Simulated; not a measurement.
The gradient vanishes at this geometry of C2H3N (drawn as CC#N) (point group C2v).

```xyz
6

C      0.3085     0.0000     0.0000
C     -1.0745     0.0000     0.0000
N     -2.2483     0.0000     0.0000
H      0.7942    -1.0171     0.0000
H      0.7942     1.0171     0.0000
H      1.4259     0.0000     0.0000
```
Charge 0, spin multiplicity 1.

Q: A frequency calculation with PBE-D3(BJ)/def2-TZVP, restricted as run follows. What does it show?

A: Saddle of order 3, 2686i, 884i, 590i cm⁻¹. Harmonic wavenumbers (cm⁻¹): 2686i, 884i, 590i, 370, 494, 1033 (the lowest ones). The lowest imaginary mode moves mainly H6, H4, H5. Stepping along it and relaxing lowers the energy by 492.6 kJ/mol: the bonds are kept (that point against this one: C–C 1.45 against 1.38 Å; sorted bond angles differing by up to 70°), and the point group is then C3v (minimum). The finite-difference Hessian keeps the D3 coordination weights fixed. The first point is acetonitrile held flat by symmetry, with a planar four-coordinate carbon; the large drop comes from the methyl group becoming tetrahedral.
